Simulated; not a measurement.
Input file:

```yaml
crystal:
  periodic: [false, false, false]
  atoms:
    - {symbol: N, position_ang: [0.000000, 0.000000, -0.110433]}
    - {symbol: Mg, position_ang: [0.000000, 0.000000, -1.992133]}
    - {symbol: H, position_ang: [0.000000, 0.000000, 2.102567]}
basis:
  gaussian: {orbitals: 6-31G}
magnetization: {spin_polarized: true, initial_magnetization: 2}
correlation: {method: ccsd_t, electrons: outside_noble_gas}
output: {forces: true}
```

```sh
$ dft run in.yaml --threads 1 --pin off --events-out ev --progress --plain --max-ram 2393MiB
```

Log:

```
298 factors; integrals over basis functions are off by at most 2.7e-4 eV
mean field evaluation 1: about -6917.5776 eV, gradient 1.9e1 eV
mean field evaluation 2: about -6917.6233 eV, gradient 1.9e1 eV
mean field evaluation 4: about -6920.5964 eV, gradient 2.9e0 eV
mean field evaluation 8: about -6921.0790 eV, gradient 6.8e-1 eV
mean field evaluation 16: about -6922.4882 eV, gradient 1.1e-2 eV
mean field evaluation 32: about -6922.5552 eV, gradient 5.4e-2 eV
mean field evaluation 64: about -6923.5684 eV, gradient 8.0e-7 eV
mean field evaluation 96: about -6921.2594 eV, gradient 1.2e0 eV
mean field evaluation 128: about -6922.5566 eV, gradient 3.1e-2 eV
mean field evaluation 160: about -6923.4932 eV, gradient 8.7e-4 eV
...
mean field -6923.56837943 eV, -254.4364449808 hartree, gradient 3.1e-6 eV, S^2 3.011505; 24 other end points of the search recorded, 0 dependent functions left out
determinant -6923.56837943 eV, -254.4364449808 hartree, with singles and doubles -6925.72440071 eV, -254.5156773014 hartree
determinant -6923.49315903 eV, -254.4336806822 hartree, with singles and doubles -6925.55412673 eV, -254.5094198480 hartree
determinant -6923.12212552 eV, -254.4200454520 hartree, with singles and doubles -6925.25664735 eV, -254.4984876826 hartree
determinant -6923.03821146 eV, -254.4169616673 hartree, with singles and doubles -6925.24136379 eV, -254.4979260222 hartree
determinant -6922.55688222 eV, -254.3992731438 hartree, with singles and doubles -6924.89183053 eV, -254.4850809115 hartree
determinant -6922.48817253 eV, -254.3967481094 hartree, with singles and doubles -6925.20776198 eV, -254.4966911782 hartree
determinant -6921.68190326 eV, -254.3671182605 hartree, with singles and doubles -6924.00720792 eV, -254.4525716304 hartree
determinant -6921.41824941 eV, -254.3574291599 hartree, with singles and doubles -6924.64315185 eV, -254.4759421386 hartree
determinant -6921.08955593 eV, -254.3453498976 hartree, with singles and doubles -6925.31275320 eV, -254.5005495346 hartree
determinant -6920.91595708 eV, -254.3389702575 hartree, with singles and doubles -6923.57820349 eV, -254.4368060083 hartree
determinant -6920.89585803 eV, -254.3382316310 hartree, with singles and doubles -6923.43883134 eV, -254.4316841762 hartree
determinant -6920.40619154 eV, -254.3202367192 hartree, with singles and doubles -6922.31011825 eV, -254.3902047353 hartree
determinant -6923.56837943 eV, -254.4364449808 hartree, with singles and doubles -6925.73676135 eV, -254.5161315465 hartree
determinant -6923.49315903 eV, -254.4336806822 hartree, with singles and doubles -6925.58769246 eV, -254.5106533659 hartree
determinant -6923.12212552 eV, -254.4200454520 hartree, with singles and doubles -6925.40864757 eV, -254.5040735877 hartree
determinant -6923.03821146 eV, -254.4169616673 hartree, with singles and doubles -6925.40245585 eV, -254.5038460463 hartree
determinant -6922.48817253 eV, -254.3967481094 hartree, with singles and doubles -6925.46072773 eV, -254.5059874981 hartree
determinant -6921.08955593 eV, -254.3453498976 hartree, with singles and doubles -6925.42096015 eV, -254.5045260665 hartree
6 core orbitals not correlated: weight in the atoms' cores, before any rotation towards them, 1.000 or more for the frozen orbitals, at most 0.000 for the correlated occupied ones
reference -6923.56837943 eV, -254.4364449808 hartree; 5, 3 occupied and 13, 15 virtual orbitals, 298 factors
second order -1.70187115 eV of doubles, -0.00000000 eV of singles
...
cycle   6  -2.16836856 eV  change    2.4e-6 eV  update   2.4e-6
cycle   7  -2.16836606 eV  change    2.5e-6 eV  update   1.4e-6
cycle   8  -2.16836499 eV  change    1.1e-6 eV  update   6.7e-7
cycle   9  -2.16836463 eV  change    3.6e-7 eV  update   3.9e-7
cycle  10  -2.16836445 eV  change    1.8e-7 eV  update   2.8e-7
cycle  11  -2.16836444 eV  change    1.2e-8 eV  update   2.3e-7
cycle  12  -2.16836438 eV  change    5.7e-8 eV  update   2.1e-7
cycle   1  -2.16836432 eV  update   2.0e-7
cycle   2  -2.16836438 eV  change   -5.9e-8 eV  update   1.9e-7
cycle   3  -2.16836453 eV  change   -1.5e-7 eV  update   1.8e-7
perturbative correction -0.06756591 eV, -0.0024830012 hartree
the calculation of the forces begins
Total energy: -6925.80430987 eV, -254.5186139088 hartree
Atom 0 at     0.000000     0.000000    -0.110433 Å, force    -0.000000     0.000000     3.762520 eV/Å
Atom 1 at     0.000000     0.000000    -1.992133 Å, force     0.000000    -0.000000    -3.847510 eV/Å
Atom 2 at     0.000000     0.000000     2.102567 Å, force    -0.000000    -0.000000     0.084990 eV/Å
Dipole moment:    -0.000000     0.000000    -0.404207 e Å
```

Forces (eV/Å):
```
N    0.000  0.000  3.763
Mg   0.000  0.000 -3.848
H    0.000  0.000  0.085
```

The determinant's ⟨S²⟩ is 3.01 against 2.00 for a pure state.

For the same geometry and basis full CI lies 60.4 meV lower. By full CI's occupations no single determinant describes the state well.

Ran on 1 thread of Arm Neoverse V1, shared host: 5 s wall, 0.18 GiB peak host memory.
